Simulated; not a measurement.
Program: an electronic-structure code.

The input (input.yaml):

```yaml
crystal:
  periodic: [false, false, false]
  atoms:
    - { symbol: "N", position_ang: [-0.03308, 1.183589, -0.172043] }
    - { symbol: C, position_ang: [0.347327, -0.083209, 0.348618] }
    - { symbol: C, position_ang: [0.08768, -1.277726, -0.186973] }
    - { symbol: S, position_ang: [-0.163489, -2.683285, -0.869635] }
    - { symbol: H, position_ang: [-0.684837, 1.091602, -0.95894] }
    - { symbol: H, position_ang: [-0.484646, 1.763823, 0.547179] }
    - { symbol: H, position_ang: [0.992346, -0.062594, 1.245993] }
basis:
  gaussian: { orbitals: def2-SVP }
hamiltonian:
  xc: revpbe
  dispersion: d4
neb:
  order_check: false
  images: 9
  f_tol: 0.05
  max_iterations: 8
  initial_path: idpp
  final_atoms:
    - { symbol: "N", position_ang: [-0.44830798, 1.09966856, 0.10919466] }
    - { symbol: C, position_ang: [0.23677659, -0.10547142, 0.42391109] }
    - { symbol: C, position_ang: [0.1622178, -1.2624903, -0.23702581] }
    - { symbol: S, position_ang: [0.00674167, -2.64853356, -0.98509209] }
    - { symbol: H, position_ang: [-0.91796141, 1.04488395, -0.80121066] }
    - { symbol: H, position_ang: [0.19586696, 1.90116673, 0.08523022] }
    - { symbol: H, position_ang: [0.82596738, -0.09702396, 1.35919159] }
  relax_end_points: true
```

Run as:

```bash
$ dft run input.yaml --threads 1 --pin off --max-ram 2048MiB --backend cpu --events-out ev --progress --plain --runs-dir out
```

Problem. What happens when this is run?

Solution. The program refused the input.

```
Error: invalid value for `basis.gaussian`: such a run doesn't read neb.relax_end_points; remove what it names
```

Cost: the revPBE-D4/def2-SVP path search behind this (7 atoms in its input) lasted 0.03 s of wall time on one thread of Intel Xeon at 2.7 GHz. The host was shared, so the time is rough. The program was a development build.
